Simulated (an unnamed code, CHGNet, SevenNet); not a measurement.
**C (R-3m, No. 166; start mp-2516584; flat graphene layers in pairs stacked directly atop each other (AA), each pair shifted against the next; another form than the element's usual one): equilibrium volume per atom by level of theory**

No measured value is used here.

```csv
level (code),value (Å³/atom)
CHGNet 0.3.0 (CHGNet),12.13
CHGNet-r²SCAN (CHGNet),___
SevenNet-l3i5 (SevenNet),___
LDA (unnamed code),8.93
PBE (unnamed code),11.60
PBEsol (unnamed code),10.01
PBE-D3(BJ) (unnamed code),9.12
PBE-D4 (unnamed code),8.98
```

**Question.** Complete the blanks.

**Answer.** 
- CHGNet-r²SCAN (CHGNet), value (Å³/atom): 10.09
- SevenNet-l3i5 (SevenNet), value (Å³/atom): 10.76

CHGNet 0.3.0, CHGNet-r²SCAN, SevenNet-l3i5, LDA, PBE, PBEsol, PBE-D3(BJ), PBE-D4: the relaxation could not lower the start's symmetry, so the cell can be a saddle point above a distorted one. The unnamed code's density-functional and Hartree–Fock values are scalar-relativistic unless marked +SOC, with PAW data made under PBE.

Machine-learned potentials (CHGNet 0.3.0, CHGNet-r²SCAN, SevenNet-l3i5) are trained on DFT data, which may include these solids.

A start named mp-… is a Materials Project structure, which can be a computed phase never made.

The unnamed code is a program for electronic structure.
